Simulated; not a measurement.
CH, multiplicity 2 (the spin of the measured ground state), most abundant isotopes (1.0078 and 12.0000 u). Constants from fifth-degree fits in 1/R to seven points on the lowest solution found; no spin–orbit coupling, no relativity up to Kr; ω_e x_e and α_e move by some per cent with the fit.

Correlated levels freeze the cores. CBS(a, b) extrapolates the correlation energy as X⁻³ and adds the Hartree–Fock energy of set b.

Codes used: the program with Gaussian orbitals. Each number belongs to the level named beside it.

```tsv
level	r_e (Å)	ω_e (cm⁻¹)	ω_e x_e (cm⁻¹)	α_e (cm⁻¹)
PBE/def2-TZVPP	1.1346	2726.7	59.8	0.539
CCSD(T)/CBS(aug-cc-pVTZ, aug-cc-pVQZ)	1.1203	2851.9	63.2	0.533
```

Problem. Predict ω_e, ω_e x_e, B_e and the fall in zero-point energy on putting deuterium (2.014102 u) for H, at CCSD(T)/CBS(aug-cc-pVTZ, aug-cc-pVQZ).

Solution. 
The curve stays; ρ = √(μ_H/μ_D) = √(0.92974/1.72464) = 0.73423. ω_e scales with ρ: 2094 cm⁻¹; ω_e x_e and B_e with ρ²: 34.1 and 7.787 cm⁻¹. The zero-point energy falls by 372 cm⁻¹, by which D₀ of the deuteride is larger.

Doubts at one or more of the structures used: a spin-contaminated determinant (CCSD(T)/CBS(aug-cc-pVTZ, aug-cc-pVQZ)); T1 above 0.05 (CCSD(T)/CBS(aug-cc-pVTZ, aug-cc-pVQZ)).
